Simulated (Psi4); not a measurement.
# H2O3 (trioxidane) at M06-L/cc-pVTZ, part 2 of 2

Psi4 1.11. Earlier steps stand in the parts before.

## 3. The distorted shape: the energy at M06-L/cc-pVTZ

Input file h2o3.json:

```json
{
  "schema_name": "qcschema_input",
  "schema_version": 1,
  "molecule": {
    "schema_name": "qcschema_molecule",
    "schema_version": 2,
    "symbols": ["O", "O", "O", "H", "H"],
    "geometry": [-0.18062758, 2.35156196, -0.71668241, 1.35511505, 0.20914166, -0.9886518, 0.1158969, -2.04188687, 0.64989571, -1.5170041, 2.03403128, -1.92654177, 0.71155747, -1.67189739, 2.34070926],
    "molecular_charge": 0,
    "molecular_multiplicity": 1,
    "fix_symmetry": "c1",
    "fix_com": true,
    "fix_orientation": true
  },
  "driver": "energy",
  "model": {
    "method": "m06-l",
    "basis": "cc-pVTZ"
  },
  "keywords": {
    "reference": "rks",
    "puream": true,
    "e_convergence": 1e-09,
    "d_convergence": 1e-08,
    "scf_type": "pk",
    "dft_radial_points": 99,
    "dft_spherical_points": 590,
    "scf_properties": ["WIBERG_LOWDIN_INDICES", "DIPOLE", "QUADRUPOLE"]
  }
}
```

The run is started by

```sh
$ psi4 --qcschema h2o3.json -n 1 --memory 2200MB
```

stdout:

```text
Psi4 1.11 release

   => Loading Basis Set <=

    Name: CC-PVTZ
    Role: ORBITAL
    Keyword: BASIS

         ---------------------------------------------------------
                                   SCF
                              RKS Reference
                        1 Threads,   2098 MiB Core
         ---------------------------------------------------------

  ==> Geometry <==

    Molecular point group: c1
    Full point group: C1

    Geometry (in Bohr), charge = 0, multiplicity = 1:

       Center              X                  Y                   Z               Mass
    ------------   -----------------  -----------------  -----------------  -----------------
         O           -0.180627580000     2.351561960000    -0.716682410000    15.994914619570
         O            1.355115050000     0.209141660000    -0.988651800000    15.994914619570
         O            0.115896900000    -2.041886870000     0.649895710000    15.994914619570
         H           -1.517004100000     2.034031280000    -1.926541770000     1.007825032230
         H            0.711557470000    -1.671897390000     2.340709260000     1.007825032230

  Running in c1 symmetry.

  Rotational constants: A =      1.23677  B =      0.31221  C =      0.26201 [cm^-1]
  Rotational constants: A =  37077.43023  B =   9359.70934  C =   7854.77982 [MHz]
  Nuclear repulsion =   75.398031125481339

  Charge       = 0
  Multiplicity = 1
  Electrons    = 26
  Nalpha       = 13
  Nbeta        = 13

  ==> Algorithm <==

  SCF Algorithm Type is PK.
  DIIS enabled.
  MOM disabled.
  Fractional occupation disabled.
  Guess Type is SAD.
  Energy threshold   = 1.00e-09
  Density threshold  = 1.00e-08
  Integral threshold = 1.00e-12

  ==> Primary Basis <==

  Basis Set: CC-PVTZ
    Blend: CC-PVTZ
    Number of shells: 42
    Number of basis functions: 118
    Number of Cartesian functions: 135
    Spherical Harmonics?: true
    Max angular momentum: 3

  ==> DFT Potential <==

   => LibXC <=

    Version 7.1.2

   => Composite Functional: M06-L <=

    M06-L Meta-GGA XC Functional

    Deriv               =              1
    GGA                 =           TRUE
    Meta                =           TRUE

    Exchange Hybrid     =          FALSE
    MP2 Hybrid          =          FALSE

   => Exchange Functionals <=

    1.0000   XC_MGGA_X_M06_L

   => Correlation Functionals <=

    1.0000   XC_MGGA_C_M06_L

   => LibXC Density Thresholds  <==

    XC_MGGA_C_M06_L:  1.00E-12
    XC_MGGA_X_M06_L:  1.00E-15

   => Molecular Quadrature <=

    Radial Scheme          =       TREUTLER
    Pruning Scheme         =           NONE
    Nuclear Scheme         =       TREUTLER

    Blocking Scheme        =         OCTREE
    BS radius alpha        =              1
    Pruning alpha          =              1
    Radial Points          =             99
    Spherical Points       =            590
    Total Points           =         282057
    Total Blocks           =           2091
    Max Points             =            256
    Max Functions          =            118
    Weights Tolerance      =       1.00E-15

  ==> Integral Setup <==

  Using in-core PK algorithm.
   Calculation information:
      Number of atoms:                   5
      Number of AO shells:              42
      Number of primitives:             94
      Number of atomic orbitals:       135
      Number of basis functions:       118

      Integral cutoff                 1.00e-12
      Number of threads:                 1

  Performing in-core PK
  Using 49301462 doubles for integral storage.
  We computed 403769 shell quartets total.
  Whereas there are 408156 unique shell quartets.

  ==> DiskJK: Disk-Based J/K Matrices <==

    J tasked:                  Yes
    K tasked:                   No
    wK tasked:                  No
    Memory [MiB]:             1479
    Schwarz Cutoff:          1E-12

  Cached 4.8% of DFT collocation blocks in 0.084 [GiB].

  Minimum eigenvalue in the overlap matrix is 2.5875604459E-03.
  Reciprocal condition number of the overlap matrix is 5.4124424157E-04.
    Using symmetric orthogonalization.

  ==> Pre-Iterations <==

  SCF Guess: Superposition of Atomic Densities via on-the-fly atomic UHF (no occupation information).

   -------------------------
    Irrep   Nso     Nmo
   -------------------------
     A        118     118
   -------------------------
    Total     118     118
   -------------------------

  ==> Iterations <==

                        Total Energy        Delta E     RMS |[F,P]|

   @RKS iter SAD:  -226.01955976704812   -2.26020e+02   0.00000e+00
   @RKS iter   1:  -226.57446665832938   -5.54907e-01   5.71272e-03 DIIS/ADIIS
   @RKS iter   2:  -225.97748844428631    5.96978e-01   1.16598e-02 DIIS/ADIIS
   @RKS iter   3:  -226.66877577287829   -6.91287e-01   3.26907e-03 DIIS/ADIIS
   @RKS iter   4:  -226.72400907115014   -5.52333e-02   9.82858e-04 DIIS/ADIIS
   @RKS iter   5:  -226.72597929036655   -1.97022e-03   7.96946e-04 DIIS/ADIIS
   @RKS iter   6:  -226.72934176527315   -3.36247e-03   1.10520e-04 DIIS/ADIIS
   @RKS iter   7:  -226.72940563588239   -6.38706e-05   2.25091e-05 DIIS
   @RKS iter   8:  -226.72940835358534   -2.71770e-06   2.64906e-06 DIIS
   @RKS iter   9:  -226.72940838980952   -3.62242e-08   6.10381e-07 DIIS
   @RKS iter  10:  -226.72940839157462   -1.76510e-09   1.35692e-07 DIIS
   @RKS iter  11:  -226.72940839167967   -1.05047e-10   2.70746e-08 DIIS
   @RKS iter  12:  -226.72940839168299   -3.32534e-12   7.13185e-09 DIIS
  Energy and wave function converged.

  ==> Post-Iterations <==

   Electrons on quadrature grid:
      Ntotal   =   26.0000001432 ; deviation = 1.432e-07

    Orbital Energies [Eh]
    ---------------------

    Doubly Occupied:

       1A    -19.097018     2A    -19.061348     3A    -19.024092
       4A     -1.130599     5A     -0.977726     6A     -0.829869
       7A     -0.531205     8A     -0.450842     9A     -0.437232
      10A     -0.402625    11A     -0.295516    12A     -0.278905
      13A     -0.262796

    Virtual:

      14A     -0.105769    15A      0.004060    16A      0.039276
      17A      0.068749    18A      0.344727    19A      0.370148
      20A      0.487291    21A      0.499009    22A      0.516565
      23A      0.536389    24A      0.552686    25A      0.607644
      26A      0.628092    27A      0.632740    28A      0.665427
      29A      0.725835    30A      0.737068    31A      0.778030
      32A      0.834733    33A      0.911220    34A      1.110289
      35A      1.173492    36A      1.188550    37A      1.313018
      38A      1.365665    39A      1.425444    40A      1.467898
      41A      1.581571    42A      1.672369    43A      1.754005
      44A      1.785153    45A      1.826277    46A      1.919885
      47A      1.965643    48A      2.012953    49A      2.136663
      50A      2.164463    51A      2.254910    52A      2.336139
      53A      2.550733    54A      2.561406    55A      3.251308
      56A      3.301318    57A      3.312109    58A      3.321258
      59A      3.421340    60A      3.451455    61A      3.501401
      62A      3.527339    63A      3.626604    64A      3.697356
      65A      3.712927    66A      3.762082    67A      3.771667
      68A      3.818645    69A      3.845583    70A      4.007575
      71A      4.050311    72A      4.151748    73A      4.187386
      74A      4.276518    75A      4.388102    76A      4.439483
      77A      4.559868    78A      4.719217    79A      4.775801
      80A      4.891178    81A      5.002092    82A      5.027590
      83A      5.112846    84A      5.176305    85A      5.180215
      86A      5.226494    87A      5.462506    88A      5.535483
      89A      5.606588    90A      5.702182    91A      5.918801
      92A      5.990310    93A      6.067044    94A      6.265974
      95A      6.290472    96A      6.320689    97A      6.379331
      98A      6.446380    99A      6.463787   100A      6.481011
     101A      6.606978   102A      6.630642   103A      6.688089
     104A      6.724899   105A      6.760619   106A      6.826052
     107A      6.835424   108A      6.904318   109A      6.933874
     110A      7.056452   111A      7.207499   112A      7.281638
     113A      7.408242   114A      7.622469   115A      7.691301
     116A      9.061950   117A     10.745705   118A     11.083486

    Final Occupation by Irrep:
              A
    DOCC [    13 ]
    NA   [    13 ]
    NB   [    13 ]

  @RKS Final Energy:  -226.72940839168299

   => Energetics <=

    Nuclear Repulsion Energy =             75.3980311254813387
    One-Electron Energy =                -461.6727072371888312
    Two-Electron Energy =                 185.8199421378542411
    DFT Exchange-Correlation Energy =     -26.2746744178297469
    Empirical Dispersion Energy =           0.0000000000000000
    VV10 Nonlocal Energy =                  0.0000000000000000
    Total Energy =                       -226.7294083916829948

Computation Completed

Properties will be evaluated at   0.000000,   0.000000,   0.000000 [a0]

Properties computed using the SCF density matrix

 Multipole Moments:

 ------------------------------------------------------------------------------------
     Multipole            Electronic (a.u.)      Nuclear  (a.u.)        Total (a.u.)
 ------------------------------------------------------------------------------------

 L = 1.  Multiply by 2.5417464519 to convert [e a0] to [Debye]
 Dipole X            :         -9.8803536            9.5176283           -0.3627252
 Dipole Y            :         -4.2878488            4.5126679            0.2248191
 Dipole Z            :          8.1653659           -8.0293405            0.1360254
 Magnitude           :                                                    0.4479019

 L = 2.  Multiply by 1.3450342976 to convert [e a0^2] to [Debye ang]
 Quadrupole XX       :        -29.8422542           17.8667772          -11.9754771
 Quadrupole XY       :          6.0394357           -7.2992392           -1.2598035
 Quadrupole XZ       :          6.3667372           -4.4915865            1.8751507
 Quadrupole YY       :        -98.5445078           84.8756111          -13.6688966
 Quadrupole YZ       :         31.6473722          -33.5849110           -1.9375389
 Quadrupole ZZ       :        -34.1333215           24.4979270           -9.6353946
 Traceless XX        :         24.3311069          -24.5466613           -0.2155543
 Traceless YY        :        -44.3711466           42.4621727           -1.9089739
 Traceless ZZ        :         20.0400396          -17.9155115            2.1245282

 ------------------------------------------------------------------------------------

  Wiberg Bond Indices using Orthogonal Lowdin Orbitals:

  Irrep: 1 Size: 5 x 5

                 1                   2                   3                   4                   5

    1     0.00000000000000     1.47210527057128     0.14617603214246     1.50398159775869     0.02282655415352
    2     1.47210527057128     0.00000000000000     1.11154651529193     0.17047362706234     0.11850284786693
    3     0.14617603214246     1.11154651529193     0.00000000000000     0.02432185689048     1.57696956095882
    4     1.50398159775869     0.17047362706234     0.02432185689048     0.00000000000000     0.00345540512053
    5     0.02282655415352     0.11850284786693     1.57696956095882     0.00345540512053     0.00000000000000

  Atomic Valences:

 #  #
 Irrep: 1
      1:    3.145089454625953
      2:    2.872628260792477
      3:    2.859013965283693
      4:    1.702232486832036
      5:    1.721754368099794

	total time  =         24 seconds =       0.40 minutes

    Psi4 run time: 0:00:24.01
```

The result, in JSON:

```text
{
 "driver": "energy",
 "model": {
  "method": "m06-l",
  "basis": "cc-pVTZ"
 },
 "success": true,
 "return_result": -226.729408391683,
 "properties": {
  "calcinfo_nbasis": 118,
  "calcinfo_nmo": 118,
  "calcinfo_nalpha": 13,
  "calcinfo_nbeta": 13,
  "calcinfo_natom": 5,
  "nuclear_repulsion_energy": 75.39803112548134,
  "return_energy": -226.729408391683,
  "scf_one_electron_energy": -461.67270723718883,
  "scf_two_electron_energy": 185.81994213785424,
  "scf_xc_energy": -26.274674417829747,
  "scf_dipole_moment": [-0.36272524796203065, 0.22481906211426317, 0.13602535859803133],
  "scf_total_energy": -226.729408391683,
  "scf_iterations": 12
 }
}
```

Run time: 25 s. Hardware: 1 thread of AMD EPYC 9B45 (Zen 5), shared host; peak memory 0.7 GiB.

## 4. Results

The summary covers parts 1 to 2.

At M06-L/cc-pVTZ:

```
                                                         quantity          value
                                        first shape: total energy  -226.73788 Eh
                                       first shape: dipole moment         0.98 D
                                         first shape: HOMO energy       -6.81 eV
                                         first shape: LUMO energy       -0.31 eV
                                       first shape: HOMO–LUMO gap        6.50 eV
                            first shape: largest force on an atom     0.762 eV/Å
                                    distorted shape: total energy  -226.72941 Eh
                                   distorted shape: dipole moment         1.14 D
                                     distorted shape: HOMO energy       -7.15 eV
                                     distorted shape: LUMO energy       -2.88 eV
                                   distorted shape: HOMO–LUMO gap        4.27 eV
energy change with the O2–O3 bond stretched from 1.402 to 1.613 Å       0.231 eV
```

**Reading.** With the O2–O3 bond stretched from 1.402 to 1.613 Å the energy rises by 0.23 eV (5.3 kcal/mol). The first shape isn't relaxed at this level, so the change isn't measured from a minimum. The largest force (first shape) is 0.76 eV/Å: the shape isn't a stationary point for this species at this level.
